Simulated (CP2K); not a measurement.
**C3H4F2 (SMILES F/C=C\CF) at PM6**

What is the energy change on altering one bond length of C3H4F2 at PM6? 

Program for the calculation: CP2K 2026.2.

4 further runs of the same task are left out: 1 that didn't finish, 3 set aside as unsound or not needed.

### Step 1. The structure to begin with

C3H4F2 has 9 atoms, charge 0, and is taken as a singlet. SMILES: `F/C=C\CF`. The shape is that of a PBE0-D4/def2-TZVP optimisation. This is one conformer, not always the lowest.

Bond lengths: F1–C2 1.336 Å, C2–C3 1.320 Å, C3–C4 1.485 Å, C4–F5 1.387 Å, C2–H6 1.084 Å, C3–H7 1.084 Å, C4–H8 1.095 Å, C4–H9 1.091 Å. Some angles: F1–C2–C3 122.6°, C2–C3–C4 124.9°, C3–C4–F5 109.9°, F1–C2–H6 112.2°, C3–C2–H6 125.2°, C2–C3–H7 117.2°, C4–C3–H7 117.9°, C3–C4–H8 111.0°, C3–C4–H9 111.5°, F5–C4–H8 107.0°.

### Step 2. A single-point energy at PM6

Contents of qs.inp:

```
&GLOBAL
  PROJECT qs
  RUN_TYPE ENERGY
  PRINT_LEVEL MEDIUM
&END GLOBAL

&FORCE_EVAL
  METHOD Quickstep
  &DFT
    &QS
      METHOD PM6
      EPS_DEFAULT 1.0E-10
      &SE
        &COULOMB
          CUTOFF [angstrom] 50
          RC_RANGE [angstrom] 0
        &END COULOMB
        &EXCHANGE
          CUTOFF [angstrom] 50
          RC_RANGE [angstrom] 0
        &END EXCHANGE
      &END SE
    &END QS
    &POISSON
      PERIODIC NONE
      POISSON_SOLVER ANALYTIC
    &END POISSON
    ! SCF settings
    &SCF
      SCF_GUESS ATOMIC
      EPS_SCF 1.0E-06
      MAX_SCF 100
      ADDED_MOS 8
      &DIAGONALIZATION
        ALGORITHM STANDARD
      &END DIAGONALIZATION
      &MIXING
        METHOD DIRECT_P_MIXING
        ALPHA 0.4
      &END MIXING
    &END SCF
    ! extra output
    &PRINT
      &MOMENTS
        PERIODIC F
        REFERENCE COM
        MAX_MOMENT 1
      &END MOMENTS
      &MO ON
        ENERGIES T
        OCCUPATION_NUMBERS T
        NDIGITS 6
        &EACH
          QS_SCF 0
        &END EACH
        ADD_LAST NUMERIC
      &END MO
      &HIRSHFELD OFF
      &END HIRSHFELD
    &END PRINT
  &END DFT
  &SUBSYS
    &CELL
      ABC 11.4 9.9 11.9
      PERIODIC NONE
    &END CELL
    &COORD
      F      3.986050     5.718450     5.392900
      C      5.000550     4.938450     5.008300
      C      6.027250     4.666850     5.792800
      C      6.196850     5.177450     7.176500
      F      7.413950     5.833650     7.290800
      H      4.868450     4.563550     4.000200
      H      6.799750     4.020950     5.391500
      H      6.207150     4.355550     7.899800
      H      5.404750     5.879050     7.444000
    &END COORD
  &END SUBSYS
&END FORCE_EVAL
```

Run with:

```
$ OMP_NUM_THREADS=1 cp2k.psmp qs.inp > qs.out
```

The program printed:

```text
CP2K| version string:                                       CP2K version 2026.2
[...]
 GLOBAL| Method name                                                        CP2K
[...]
 GLOBAL| Run type                                                         ENERGY
[...]
                             - Atoms:                                          9
[...]
                             - Spherical basis functions:                     24
[...]
 Number of electrons:                                                         30
[...]
     1 P_Mix/Diag. 0.40E+00    0.0     0.68295972       -43.8210132710 -4.38E+01
[...]
    17 DIIS/Diag.  0.44E-06    0.0     0.00000097       -50.1056819293 -5.39E-11
  *** SCF run converged in    17 steps ***
  Core-core repulsion energy [eV]:                           2216.59952193646768
  Core Hamiltonian energy [eV]:                             -2249.49498498861067
  Two-electron integral energy [eV]:                        -2661.09896264057488
  Electronic energy [eV]:                                   -3580.04446630889788
  Total energy [eV]:                                        -1363.44494437243020
  Atomic reference energy [eV]:                              1359.81493480766699
  Heat of formation [kcal/mol]:                               -83.71001583080135
[...]
 SE_DIPOLE| Moment [Debye]          0.54978321       1.61344579       0.62497197
 SE_DIPOLE| Derivative [a.u.]       0.00000000       0.00000000       0.00000000
 ENERGY| Total FORCE_EVAL ( QS ) energy [hartree]            -50.105681929290135
[...]
```

Run time: 0.2 s. Hardware: 1 thread of Arm Neoverse V2, shared host.

### Step 3. The distorted shape at the same level

Contents of molecule.inp:

```
&GLOBAL
  PROJECT_NAME molecule
  RUN_TYPE ENERGY
  PRINT_LEVEL MEDIUM
&END
&FORCE_EVAL
  METHOD QUICKSTEP
  &DFT
    &QS
      METHOD PM6
      EPS_DEFAULT 1.0E-10
      &SE
        &COULOMB
          CUTOFF [angstrom] 50
          RC_RANGE [angstrom] 0
        &END
        &EXCHANGE
          CUTOFF [angstrom] 50
          RC_RANGE [angstrom] 0
        &END
      &END
    &END
    &POISSON
      PERIODIC NONE
      POISSON_SOLVER ANALYTIC
    &END
    ! SCF settings
    &SCF
      SCF_GUESS ATOMIC
      EPS_SCF 1.0E-06
      MAX_SCF 100
      ADDED_MOS 8
      &DIAGONALIZATION
        ALGORITHM STANDARD
      &END
      &MIXING
        METHOD DIRECT_P_MIXING
        ALPHA 0.4
      &END
    &END
    &PRINT
      &MOMENTS
        PERIODIC F
        REFERENCE COM
        MAX_MOMENT 1
      &END
      &MO ON
        ENERGIES T
        OCCUPATION_NUMBERS T
        NDIGITS 6
        &EACH
          QS_SCF 0
        &END
        ADD_LAST NUMERIC
      &END
      &HIRSHFELD OFF
      &END
    &END
  &END
  ! atoms, cell and kinds
  &SUBSYS
    ! box in angstrom
    &CELL
      ABC 12.2 10.3 11.9
      PERIODIC NONE
    &END
    &COORD
      F      3.980260     6.310742     5.700573
      C      5.806340     4.906758     5.008300
      C      6.833040     4.635158     5.792800
      C      7.002640     5.145758     7.176500
      F      8.219740     5.801958     7.290800
      H      5.674240     4.531858     4.000200
      H      7.605540     3.989258     5.391500
      H      7.012940     4.323858     7.899800
      H      6.210540     5.847358     7.444000
    &END
  &END
&END
```

Run with:

```
$ OMP_NUM_THREADS=1 cp2k.psmp -i molecule.inp > molecule.out 2>&1
```

The program printed:

```text
CP2K| version string:                                       CP2K version 2026.2
[...]
 GLOBAL| Method name                                                        CP2K
[...]
 GLOBAL| Run type                                                         ENERGY
[...]
                             - Atoms:                                          9
[...]
                             - Spherical basis functions:                     24
[...]
 Number of electrons:                                                         30
[...]
     1 P_Mix/Diag. 0.40E+00    0.0     0.77267824       -44.0680053078 -4.41E+01
[...]
    21 DIIS/Diag.  0.22E-06    0.0     0.00000079       -49.9125420147 -3.55E-11
  *** SCF run converged in    21 steps ***
  Core-core repulsion energy [eV]:                           2018.32272563295419
  Core Hamiltonian energy [eV]:                             -2261.28578118509722
  Two-electron integral energy [eV]:                        -2230.45256893379110
  Electronic energy [eV]:                                   -3376.51206565199300
  Total energy [eV]:                                        -1358.18934001903858
  Atomic reference energy [eV]:                              1359.81493480766699
  Heat of formation [kcal/mol]:                                37.48710934854589
[...]
 SE_DIPOLE| Moment [Debye]         -3.49798778       4.35157748       1.44434422
 SE_DIPOLE| Derivative [a.u.]       0.00000000       0.00000000       0.00000000
 ENERGY| Total FORCE_EVAL ( QS ) energy [hartree]            -49.912542014719961
[...]
```

Run time: 0.22 s. Hardware: 1 thread of Arm Neoverse V2, shared host.

### Step 4. Results

Level: PM6.

```
                                                         quantity           value
                                        first shape: total energy    -50.10568 Eh
                                       first shape: dipole moment          1.82 D
                                         first shape: HOMO energy       -10.85 eV
                                         first shape: LUMO energy         0.32 eV
                                       first shape: HOMO–LUMO gap        11.17 eV
                                   first shape: heat of formation  -83.7 kcal/mol
                                    distorted shape: total energy    -49.91254 Eh
                                   distorted shape: dipole moment          5.77 D
                                     distorted shape: HOMO energy       -10.18 eV
                                     distorted shape: LUMO energy        -2.91 eV
                                   distorted shape: HOMO–LUMO gap         7.27 eV
                               distorted shape: heat of formation   37.5 kcal/mol
energy change with the F1–C2 bond stretched from 1.336 to 2.405 Å        5.256 eV
```

**Reading.** One bond (distorted shape) is far stretched, which a spin-restricted single reference describes badly. With the F1–C2 bond stretched from 1.336 to 2.405 Å the energy rises by 5.26 eV (507 kJ/mol). The first shape isn't relaxed at this level, so the change isn't measured from a minimum. A restricted reference can't describe the breaking bond well at this length.
